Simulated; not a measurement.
# Reading a saddle point

A first-order saddle point of SiNH₇O, singlet, PBE0-D4/def2-TZVP, with one imaginary mode of 1087i cm⁻¹:

```xyz
10
angstrom
Si -0.5369 -0.1023 -0.1763
H 0.7807 -1.2075 -0.5019
H -1.4686 -1.0535 -0.8350
H -1.3556 1.1615 -0.1060
N -0.0533 -0.1488 1.4606
H 1.0814 -0.2809 -1.1613
O 0.5768 0.6557 -1.4802
H -0.5387 0.3960 2.1543
H 0.5038 -0.8917 1.8462
H 1.0104 1.4713 -1.2004
```

Basis: def2-TZVPP and def2-QZVPP; cores frozen in the correlated methods. Extrapolation: Hartree–Fock as exp(−7.88 √X), correlation as X^−2.97.

Question: Which contacts change along the imaginary mode, and what lies on either side? (A judgement: the text doesn't fix the answer.)

Answer: By the calculation: The step is SiNH₅ ([NH2][SiH3]) + H₂O → SiNH₅O ([NH2][SiH2][OH]) + H₂, with the molecules in contact on both sides. Shortening one way: Si1–O7, H2–H6; lengthening the same way: Si1–H2, H6–O7.
| pair | one side (Å) | saddle (Å) | other side (Å) |
| --- | --- | --- | --- |
| Si1–O7 | 3.07 | 1.87 | 1.65 |
| H2–H6 | 2.73 | 1.18 | 0.75 |
| Si1–H2 | 1.49 | 1.75 | 3.92 |
| H6–O7 | 0.96 | 1.11 | 2.69 |

Question: Which side is lower, and how far does the saddle lie above each? (Judge from chemistry; the value comes from the calculation.)

Answer: By the calculation: The side with Si1–O7, H2–H6 short is lower by 0.879 eV; the saddle lies 2.350 eV above it and 1.471 eV above the other (CCSD(T) at an estimated basis limit (MP2 extrapolated from triple and quadruple zeta, plus CCSD(T) − MP2 in triple zeta); electronic energies).

No T1 diagnostic of these runs exceeds 0.012.

Labels in which every atom is bracketed show which atoms are joined, not bond orders.

For scale, one of the runs: CCSD(T)/def2-TZVPP, 202 basis functions, launched by `dft run in.yaml --threads 2 --pin off --events-out ev --progress --plain --max-ram 4352MiB`. Hardware: 2 CPU threads of an Arm Neoverse V2, shared host. Wall time 62 s; peak host memory 2.5 GiB.
